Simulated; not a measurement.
Reaction: Si2H6 (SMILES [SiH3][SiH3]) → Si2H6+ (parent SMILES [SiH3][SiH3], doublet) + e-
Each species at its own B3LYP-D3(BJ)/def2-TZVP minimum.

Total energies in hartree. Radicals and triplets start from unrestricted determinants; spin-orbit coupling is neglected. Cores are frozen in correlated methods. No relativity.

| species | HF/cc-pV(T+d)Z | CCSD(T)/cc-pV(T+d)Z | HF/cc-pV(Q+d)Z | CCSD(T)/cc-pV(Q+d)Z | CCSD(T)/cc-pV(D+d)Z | CCSDT(Q)/cc-pV(D+d)Z |
|---|---|---|---|---|---|---|
| 1: Si2H6 (silylsilane, SMILES [SiH3][SiH3]) | -581.37602 | -581.69968 | -581.38319 | -581.72298 | -581.62335 | -581.62479 |
| 2: Si2H6+ (parent SMILES [SiH3][SiH3], doublet) | -581.06103 | -581.34622 | -581.06906 | -581.36762 | -581.27535 | -581.27674 |

Q: Work out the adiabatic ionisation energy (0 K, harmonic B3LYP-D3(BJ) zero-point energies) in eV: take Hartree-Fock from cc-pV(Q+d)Z, extrapolate the CCSD(T) correlation energy as X^-3 (X = 3, 4), and add CCSDT(Q) - CCSD(T) in cc-pV(D+d)Z. The further terms named in the bracket sum to -0.00229 hartree. 1 hartree = 27.211 eV.

A: 
Species 1: correlation (64·(-0.33979) - 27·(-0.32366))/37 = -0.35156; step -0.00144; E1 = -581.38319 + (-0.35156) + (-0.00144) = -581.73619
Species 2: correlation (64·(-0.29856) - 27·(-0.28519))/37 = -0.30832; step -0.00139; E2 = -581.06906 + (-0.30832) + (-0.00139) = -581.37877
-1·E1 +1·E2 -0.00229 = 0.35513 hartree = 9.66 eV. Measured: 9.74 eV (CCCBDB table in ASE). The composite differs from it by -0.08 eV; core, relativistic and spin-orbit terms are not in it.
